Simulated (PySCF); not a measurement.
# One shape, several levels: triplet BN2H5

Wanted: a comparison of 5 runs (U-revPBE/6-311+G**, UBHLYP/6-311+G**, UM06-L/6-311+G**, UTPSS/6-311+G**, UCCSD(T)/6-311+G**) of triplet BN2H5. Input form: a Python script.

Program for the calculation: PySCF 2.14.0.

### Step 1. Starting point

BN2H5 has 8 atoms, charge 0, and is taken as a triplet. As SMILES of the parent species, `NBN`. The shape is that of a PBE0-D4/def2-TZVP optimisation. That shape belongs to the parent species and isn't relaxed for this state.

Bond lengths: N1–B2 1.409 Å, B2–N3 1.409 Å, N1–H4 1.005 Å, N1–H5 1.002 Å, B2–H6 1.200 Å, N3–H7 1.003 Å, N3–H8 1.005 Å. Angles: N1–B2–N3 122.9°, N1–B2–H6 118.5°, N3–B2–H6 118.5°, B2–N1–H4 124.5°, B2–N1–H5 121.9°, B2–N3–H7 121.9°, B2–N3–H8 124.5°, H4–N1–H5 113.6°, H7–N3–H8 113.6°.

### Step 2. A single-point energy at U-revPBE/6-311+G(d,p) (run 1)

The input, run.py:

```python
from pyscf import gto, dft

system = gto.Mole()
system.atom = '''
N     -1.834924     0.976044    -1.098120
B      0.366985     0.730568     0.378890
N      1.602866    -1.597197     0.758536
H     -2.696261    -0.462038    -1.990637
H     -2.690781     2.647317    -1.348698
H      1.227755     2.586279     1.356823
H      3.168504    -1.738170     1.815838
H      1.029901    -3.250896     0.021921
'''
system.verbose = 4
system.spin = 2
system.basis = '6-311+g**'
system.unit = 'bohr'
system.max_memory = 1860
system.build()

mf = dft.UKS(system, xc='revpbe')
mf.grids.level = 5
mf.conv_tol = 1e-10
mf.kernel()
if not mf.converged:
    mf = mf.newton().run(mf.mo_coeff, mf.mo_occ)

etot = mf.e_tot
print(f'total energy: {etot:.8f} hartree')
```

Run with:

```
$ OMP_NUM_THREADS=1 python run.py
```

What it wrote:

```text
PySCF version 2.14.0

[... 65 lines left out ...]
[... the frontier-level lines of each cycle are left out ...]
[... 17 lines left out ...]
[... 17 lines left out ...]
[... 17 lines left out ...]
[... 17 lines left out ...]
[... 1 line left out ...]
cycle= 14 E= -137.24640100448  delta_E= -2.21e-10  |g|= 1.36e-06  |ddm|= 0.000322


cycle= 15 E= -137.246401004481  delta_E= -1.42e-12  |g|= 6.17e-07  |ddm|= 2.97e-05


Extra cycle  E= -137.246401004479  delta_E= 1.48e-12  |g|= 1.88e-06  |ddm|= 2.47e-05
converged SCF energy = -137.246401004479  <S^2> = 2.0108951  2S+1 = 3.0072546
total energy: -137.24640100 hartree
```

Run time: 34 s. Hardware: 1 thread of Arm Neoverse V2, shared host; peak memory 0.5 GiB.

### Step 3. The energy at UBHLYP/6-311+G(d,p) (run 2)

The input, geometry.xyz:

```xyz
8

N     -0.971000     0.516500    -0.581100
B      0.194200     0.386600     0.200500
N      0.848200    -0.845200     0.401400
H     -1.426800    -0.244500    -1.053400
H     -1.423900     1.400900    -0.713700
H      0.649700     1.368600     0.718000
H      1.676700    -0.919800     0.960900
H      0.545000    -1.720300     0.011600
```

The input, run.py:

```python
from pyscf import gto, dft

mol = gto.Mole()
mol.atom = 'geometry.xyz'
mol.basis = '6-311+g**'
mol.charge = 0
mol.max_memory = 1860
mol.spin = 2
mol.verbose = 3
mol.build()

mf = dft.UKS(mol)
mf.xc = 'bhandhlyp'
mf.conv_tol = 1e-10
mf.grids.level = 5
mf.kernel()
if not mf.converged:
    mf = mf.newton().run(mf.mo_coeff, mf.mo_occ)

e_final = mf.e_tot
print('Final energy', e_final)
```

Run with:

```
$ OMP_NUM_THREADS=1 python run.py
```

What it wrote:

```text
WARN: HOMO -0.00239894709306832 >= LUMO -0.309486154683563

WARN: HOMO -0.0952604786885711 >= LUMO -0.230416965908351

WARN: HOMO -0.0894130619945646 >= LUMO -0.203436263877657

WARN: HOMO -0.0905788724912959 >= LUMO -0.203815222022449

WARN: HOMO -0.0908009794287796 >= LUMO -0.198742277234915

WARN: HOMO -0.0908942592398656 >= LUMO -0.198366106480343

WARN: HOMO -0.0907896325464357 >= LUMO -0.197676966018006

WARN: HOMO -0.0907882057542366 >= LUMO -0.197703360592511

WARN: HOMO -0.0907852461987702 >= LUMO -0.197720717885549

WARN: HOMO -0.0907799582634912 >= LUMO -0.197722222171238

WARN: HOMO -0.0907806293321283 >= LUMO -0.197725329828245

WARN: HOMO -0.0907801125257386 >= LUMO -0.19772463076105

WARN: HOMO -0.0907798432665849 >= LUMO -0.197724125261107

WARN: HOMO -0.0907798257228372 >= LUMO -0.197724116939019

WARN: HOMO -0.0907798238678144 >= LUMO -0.197724147227886

WARN: HOMO -0.090779816940886 >= LUMO -0.197724165875497

converged SCF energy = -137.197742362209  <S^2> = 2.0546554  2S+1 = 3.0362183
Final energy -137.19774236220883
```

Wall time 35 s (1 thread of Arm Neoverse V2, shared host); peak memory 0.5 GiB.

Runs 3 to 4 aren't shown in full; the table further down has their settings and results.

### Step 4. The energy at UCCSD(T)/6-311+G(d,p) (run 5)

The input, calc.py:

```python
from pyscf import gto, scf, cc

mol = gto.M(
    atom='''
N     -0.971000     0.516500    -0.581100
B      0.194200     0.386600     0.200500
N      0.848200    -0.845200     0.401400
H     -1.426800    -0.244500    -1.053400
H     -1.423900     1.400900    -0.713700
H      0.649700     1.368600     0.718000
H      1.676700    -0.919800     0.960900
H      0.545000    -1.720300     0.011600
''',
    spin=2,
    max_memory=1860,
    verbose=3,
    basis='6-311+g**',
)

mf = scf.UHF(mol)
mf.conv_tol = 1e-10
mf.kernel()
if not mf.converged:
    mf = mf.newton().run(mf.mo_coeff, mf.mo_occ)

mycc = cc.CCSD(mf, frozen=3)
mycc.kernel()
e_t = mycc.ccsd_t()
e_final = mycc.e_tot + e_t
print(f'total energy: {e_final:.8f} hartree')
```

Run with:

```
$ OMP_NUM_THREADS=1 python calc.py
```

What it wrote:

```text
WARN: HOMO 0.0393864784429124 >= LUMO -0.282679176437965

WARN: HOMO -0.1139792997807 >= LUMO -0.185212731570559

converged SCF energy = -136.421893097674  <S^2> = 2.1619248  2S+1 = 3.1060746
E(UCCSD) = -136.8964804249665  E_corr = -0.4745873272924891
UCCSD(T) correction = -0.0183677661067411
total energy: -136.91484819 hartree
```

Run time: 3.3 min. Hardware: 1 thread of Arm Neoverse V2, shared host; peak memory 3.3 GiB.

### Step 5. Overview of the runs

```
run               level  integration grid  frozen core orbitals  energy (Eh)  dipole moment (D) of the reference  HOMO energy (eV)   ⟨S²⟩  wall time
  1  U-revPBE/6-311+G**                 5                     –  -137.246401                                2.60             -1.78  2.011       34 s
  2    UBHLYP/6-311+G**                 5                     –  -137.197742                                2.83             -2.47  2.055       35 s
  3    UM06-L/6-311+G**                 5                     –  -137.243017                                3.89             -1.58  2.020      2 min
  4     UTPSS/6-311+G**                 5                     –  -137.308296                                2.95             -1.71  2.015       78 s
  5  UCCSD(T)/6-311+G**                 –                     3  -136.914848                                3.93             -3.04  2.162    3.3 min
```

### Step 6. Results

```
                                                         quantity          value
                                              run 5: total energy  -136.91485 Eh
                      run 5: dipole moment (Hartree–Fock density)         3.93 D
run 5: HOMO energy (Hartree–Fock orbitals) (highest over α and β)       -3.04 eV
 run 5: LUMO energy (Hartree–Fock orbitals) (lowest over α and β)       -1.97 eV
               run 5: correlation energy (3 core orbitals frozen)     -493.0 mEh
                                            run 5: (T) correction     -18.37 mEh
                         run 5: ⟨S²⟩ of the reference determinant          2.162
                                             run 5: T1 diagnostic          0.035
```

**Reading.** Over runs 1, 2, 3, 4 the dipole moment (its size) runs from 2.60 D (U-revPBE/6-311+G**) to 3.89 D (UM06-L/6-311+G**). Totals of different functionals can't be ranked against each other. Spin contamination of the reference: run 5 ⟨S²⟩ = 2.16. All runs together took 7.7 min, the longest 3.3 min.
